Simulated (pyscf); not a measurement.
Structures and frequencies: ωB97X-D3(BJ)/def2-SVP in PySCF.

How much does it cost (ΔH, 298 K, ωB97M-D3(BJ)/def2-TZVP) to split H₂N–HfH(Cl)–Cl at its H–N bond into [HN–HfH(Cl)–Cl]• + H•?

H–N to [HN–HfH(Cl)–Cl]• + H•: 111.8 kcal/mol. The 7 functionals that were run give +108.1 (r²SCAN) to +112.0 kcal/mol (M06-2X). The radicals are drawn with the spin at the cut bond; how far it spreads was not checked. [HN–HfH(Cl)–Cl]• lies 39.0 kcal/mol over its isomer [H₂N–Hf(Cl)–Cl]•, and others may lie lower still (electronic energy, ωB97M-D3(BJ)). Open-shell species with a d-block atom are single-reference here; other states, and whether the spin sits on metal or ligand, were not checked. Elements past Kr carry the def2 core potentials, without spin-orbit coupling.
